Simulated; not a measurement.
in.yaml

```yaml
crystal:
  periodic: [false, false, false]
  atoms:
    - {symbol: C, position_ang: [-0.017229, -0.077325, -0.037937]}
    - {symbol: P, position_ang: [-0.018062, 0.058876, 1.608516]}
    - {symbol: Si, position_ang: [0.029902, 0.016245, -1.825922]}
    - {symbol: H, position_ang: [-0.072875, -1.340468, 1.900701]}
basis:
  gaussian: {orbitals: def2-SVP}
magnetization: {spin_polarized: true, initial_magnetization: 2}
correlation: {method: ccsd_t, electrons: outside_noble_gas}
accuracy: high
scf: {lower_state_search: full}
output: {forces: true}
```

```sh
$ dft run in.yaml --threads 1 --pin off --events-out ev --progress --plain --max-ram 2393MiB
```

Log:

```
1032 factors; integrals over basis functions are off by at most 3.7e-9 eV
mean field evaluation 1: about -18168.5172 eV, gradient 1.4e1 eV
mean field evaluation 2: about -18168.5279 eV, gradient 1.4e1 eV
mean field evaluation 4: about -18170.3283 eV, gradient 2.8e0 eV
mean field evaluation 8: about -18170.7357 eV, gradient 3.0e-1 eV
mean field evaluation 16: about -18170.7415 eV, gradient 3.3e-8 eV
mean field evaluation 32: about -18170.6956 eV, gradient 6.3e-1 eV
mean field evaluation 64: about -18169.4187 eV, gradient 1.5e0 eV
mean field evaluation 96: about -18170.7246 eV, gradient 5.6e-1 eV
mean field evaluation 128: about -18082.9744 eV, gradient 1.5e2 eV
mean field evaluation 160: about -18169.7988 eV, gradient 1.0e0 eV
...
cycle  25  -8.69407749 eV  change    2.2e-9 eV  update   6.9e-8
cycle  26  -8.69407751 eV  change   -2.2e-8 eV  update   4.9e-8
cycle  27  -8.69407729 eV  change    2.3e-7 eV  update   1.4e-7
cycle  28  -8.69407728 eV  change    3.1e-9 eV  update   4.8e-8
cycle  29  -8.69407725 eV  change    3.0e-8 eV  update   2.2e-8
cycle  30  -8.69407726 eV  change   -2.6e-9 eV  update   1.1e-8
cycle  31  -8.69407726 eV  change   5.5e-10 eV  update   5.7e-9
cycle  32  -8.69407726 eV  change   -1.8e-9 eV  update   3.3e-9
cycle  33  -8.69407726 eV  change   -1.7e-9 eV  update   2.1e-9
cycle  34  -8.69407726 eV  change  -3.7e-10 eV  update   1.3e-9
perturbative correction -0.43100251 eV, -0.0158390501 hartree
the calculation of the forces begins
Total energy: -18179.86662454 eV, -668.0977756955 hartree
Atom 0 at    -0.017229    -0.077325    -0.037937 Å, force     0.056785    -0.005422    -1.626667 eV/Å
Atom 1 at    -0.018062     0.058876     1.608516 Å, force    -0.016391     0.093852     0.946078 eV/Å
Atom 2 at     0.029902     0.016245    -1.825922 Å, force    -0.035196    -0.036997     0.627831 eV/Å
Atom 3 at    -0.072875    -1.340468     1.900701 Å, force    -0.005198    -0.051433     0.052757 eV/Å
Dipole moment:    -0.000436    -0.106447     0.060097 e Å
```

Forces (eV/Å):
```
C    0.057 -0.005 -1.627
P   -0.016  0.094  0.946
Si  -0.035 -0.037  0.628
H   -0.005 -0.051  0.053
```

Ran on 1 thread of Intel Xeon, shared host: 81 s wall, 0.31 GiB peak host memory.
